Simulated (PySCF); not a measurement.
PBE against B3LYP for molecules with a metal or metalloid centre: HOMO–LUMO gap of the Kohn–Sham levels.

Values in eV, from PySCF. Where two bases are given, the first is that of PBE. B3LYP is a level with its own limits.

| system | basis | PBE | B3LYP | PBE − B3LYP |
|---|---|---|---|---|
| C[Si](C)(O)S[Si](C)(O)O singlet | def2-SVP | 5.71 | 7.28 | -1.57 |
| Al(F)(H)(nPr) singlet | def2-TZVP | 4.92 | 6.51 | -1.60 |
| Al(F)(Me)(nBu) singlet | def2-SVP | 5.02 | 6.61 | -1.59 |
| Bi(OH)2(OMe) singlet | def2-TZVP | 4.31 | 6.05 | -1.74 |
| Mg(OMe)(NH2) singlet | def2-TZVP | 3.30 | 4.85 | -1.56 |
| Si(H)3(Me) singlet | def2-TZVP | 7.77 | 9.37 | -1.60 |
| Si(Cl)(GeH3)3 singlet | def2-TZVP | 4.86 | 6.41 | -1.55 |
| Ge(All)(H)3 singlet | def2-TZVP | 5.09 | 6.70 | -1.61 |
| In(Me)2(NH2) singlet | def2-TZVP | 4.11 | 5.62 | -1.51 |
| Ge(H)(OH)(OEt)2 singlet | def2-SVP | 6.42 | 8.45 | -2.03 |
| In(H)(OH)2(SH2) singlet | def2-TZVP | 4.72 | 6.51 | -1.80 |
| Bi(H)(F)2 singlet | def2-TZVP | 4.60 | 6.19 | -1.59 |
| Si(Cl)(F)2(iPr) singlet | def2-TZVP | 7.31 | 9.05 | -1.74 |
| Mg(Me)(OH) singlet | def2-TZVP | 4.66 | 6.04 | -1.37 |
| OB(O)S[Si](O)(O)O singlet | def2-TZVP | 5.59 | 7.16 | -1.57 |
| Ga(H)(Cl)(Me) singlet | def2-TZVP | 4.65 | 6.22 | -1.57 |
| Si(CF3)3(H) singlet | def2-TZVP | 7.12 | 9.22 | -2.11 |
| Si(Me)(OH)(OMe)(OEt) singlet | def2-SVP | 6.87 | 8.72 | -1.85 |
| B(All)(Me)2 singlet | def2-SVP | 4.51 | 6.26 | -1.75 |
| Ge(Vi)2(OMe)2 singlet | def2-SVP | 4.31 | 6.37 | -2.06 |
| [SiH3]c1ccc([Si](Cl)(Cl)Cl)cc1 singlet | def2-SVP | 4.61 | 6.07 | -1.46 |
| Si(GeH3)(Me)2(NMe2) singlet | def2-SVP | 4.85 | 6.64 | -1.79 |
| Si(H)2(SH)2 singlet | def2-TZVP | 5.14 | 6.79 | -1.65 |
| Si(Me)2(Vi)2 singlet | def2-SVP | 5.37 | 7.11 | -1.74 |

Task: What do these rows say about the size and sign of the difference from B3LYP?

Result: The mean difference from B3LYP is -1.68 eV (median -1.60) and the mean absolute one 1.68 eV (median 1.60); PBE lies above in 0 and below in 24 of 24 cases. It is closest for Mg(Me)(OH) singlet (-1.37), [SiH3]c1ccc([Si](Cl)(Cl)Cl)cc1 singlet (-1.46), In(Me)2(NH2) singlet (-1.51) and furthest off for Si(CF3)3(H) singlet (-2.11), Ge(Vi)2(OMe)2 singlet (-2.06), Ge(H)(OH)(OEt)2 singlet (-2.03).
